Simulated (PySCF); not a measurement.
**One shape, several levels: doublet [NF3]+**

We compute a comparison of 6 runs (UB3LYP/6-31G*, U-wB97M-V/cc-pVTZ, U-wB97X/cc-pVTZ, UM06-2X/cc-pVTZ, UPBE0/cc-pVTZ, USCS-MP2/cc-pVTZ) of doublet [NF3]+. 

The calculation is run with PySCF 2.14.0.

1 further run of the same task is left out (set aside as unsound or not needed). Runs told in other sessions of the task aren't counted.

### Step 1. Starting point

[NF3]+ has 4 atoms, charge +1, and is taken as a doublet. As SMILES of the parent species, `FN(F)F`. The coordinates come from a GFN2-xTB relaxation. That shape belongs to the parent species and isn't relaxed for this state.

Bond lengths: F1–N2 1.359 Å, N2–F3 1.359 Å, N2–F4 1.359 Å. Angles: F1–N2–F3 103.3°, F1–N2–F4 103.2°, F3–N2–F4 103.2°.

### Step 2. A single-point energy at UB3LYP/6-31G(d) (spherical functions) (run 1)

job.py

```python
from pyscf import gto, dft

mol = gto.M(
    atom='F 0.623050 -0.000560 1.070480; N 0.341300 -0.071640 -0.257040; F -0.635810 -1.014280 -0.318110; F -0.328540 1.086490 -0.495330',
    basis='6-31g*',
    max_memory=1860,
    charge=1,
    verbose=3,
    spin=1,
)

mf = dft.UKS(mol, xc='b3lyp')
mf.grids.level = 5
mf.conv_tol = 1e-10
mf.kernel()
if not mf.converged:
    mf = mf.newton().run(mf.mo_coeff, mf.mo_occ)

e_tot = mf.e_tot
print('E(%s) = %.9f' % ('B3LYP', e_tot))
```

Run with:

```console
$ OMP_NUM_THREADS=1 python job.py
```

The log of the run:

```text
WARN: HOMO -0.299005079832869 >= LUMO -0.29900507983287

converged SCF energy = -353.593280053471  <S^2> = 0.75665024  2S+1 = 2.0066392
E(B3LYP) = -353.593280053
```

It took 15 s on 1 thread of Arm Neoverse V1, shared host; peak memory 0.31 GiB.

### Step 3. The energy at U-wB97M-V/cc-pVTZ (run 2)

input.py

```python
from pyscf import gto, dft

mol = gto.M(
    atom='''
F      0.623050    -0.000560     1.070480
N      0.341300    -0.071640    -0.257040
F     -0.635810    -1.014280    -0.318110
F     -0.328540     1.086490    -0.495330
''',
    max_memory=1860,
    basis='cc-pvtz',
    charge=1,
    spin=1,
    verbose=3,
)

mf = dft.UKS(mol)
mf.xc = 'wb97m-v'
mf.nlcgrids.level = 1
mf.grids.level = 5
mf.conv_tol = 1e-10
mf.kernel()
if not mf.converged:
    mf = mf.newton().run(mf.mo_coeff, mf.mo_occ)

e_final = mf.e_tot
print(f'total energy: {e_final:.8f} hartree')
```

Run with:

```console
$ OMP_NUM_THREADS=1 python input.py
```

The log of the run:

```text
WARN: HOMO -0.295746619743142 >= LUMO -0.295746619743147

converged SCF energy = -353.656107276171  <S^2> = 0.75698275  2S+1 = 2.0069706
total energy: -353.65610728 hartree
```

It took 2.2 min on 1 thread of Arm Neoverse V1, shared host; peak memory 0.73 GiB.

Runs 3 to 5 aren't shown in full; the table further down has their settings and results.

### Step 4. A single-point energy at USCS-MP2/cc-pVTZ (run 6)

input.py

```python
from pyscf import gto, scf, mp

mol = gto.M(
    atom=[
    ('F', (0.623050, -0.000560, 1.070480)),
    ('N', (0.341300, -0.071640, -0.257040)),
    ('F', (-0.635810, -1.014280, -0.318110)),
    ('F', (-0.328540, 1.086490, -0.495330)),
],
    max_memory=1860,
    spin=1,
    basis='cc-pvtz',
    charge=1,
    verbose=4,
)

hf = scf.UHF(mol)
hf.conv_tol = 1e-10
hf.kernel()
if not hf.converged:
    hf = hf.newton().run(hf.mo_coeff, hf.mo_occ)

pt = mp.MP2(hf, frozen=4).run()
energy = hf.e_tot + 1.2 * pt.e_corr_os + pt.e_corr_ss / 3
print('Final energy', energy)
```

Run with:

```console
$ OMP_NUM_THREADS=1 python input.py
```

The log of the run:

```text
PySCF version 2.14.0

[... 108 lines left out ...]
converged SCF energy = -352.204812809707  <S^2> = 0.78040934  2S+1 = 2.0301816
[... 1 line left out ...]
******** <class 'pyscf.mp.ump2.UMP2'> ********
nocc = (np.int64(13), np.int64(12)), nmo = (116, 116)
frozen orbitals 4
E(UMP2) = -353.146728896124  E_corr = -0.941916086417147
E(SCS-UMP2) = -353.119114348441  E_corr = -0.914301538734208
E_corr(same-spin) = -0.249228190345809
E_corr(oppo-spin) = -0.692687896071338
Final energy -353.1191143484409
```

It took 11 s on 1 thread of Arm Neoverse V1, shared host; peak memory 0.42 GiB.

### Step 5. Overview of the runs

```
run                                level  nlc grid  integration grid  energy (Eh)  HOMO energy (eV)  LUMO energy (eV)   ⟨S²⟩  wall time
  1  UB3LYP/6-31G* (spherical functions)         –                 5  -353.593280            -20.46            -16.46  0.757       15 s
  2                    U-wB97M-V/cc-pVTZ         1                 5  -353.656107            -23.27            -13.95  0.757    2.2 min
  3                      U-wB97X/cc-pVTZ         –                 5  -353.657691            -23.48            -13.89  0.758       56 s
  4                      UM06-2X/cc-pVTZ         –                 5  -353.603606            -23.01            -15.42  0.760       98 s
  5                        UPBE0/cc-pVTZ         –                 5  -353.401057            -21.04            -16.24  0.759       39 s
  6                     USCS-MP2/cc-pVTZ         –                 –  -353.119114            -27.10            -10.80  0.780       11 s
```

### Step 6. What came out

| quantity | value |
| --- | --- |
| run 6: total energy | -353.11911 Eh |
| run 6: HOMO energy (Hartree–Fock orbitals) (highest over α and β) | -27.10 eV |
| run 6: LUMO energy (Hartree–Fock orbitals) (lowest over α and β) | -10.80 eV |
| run 6: correlation energy (4 core orbitals frozen) | -914.3 mEh |
| run 6: ⟨S²⟩ of the reference determinant | 0.780 |

Totals of different functionals can't be ranked against each other. All runs together took 5.9 min, the longest 2.2 min.
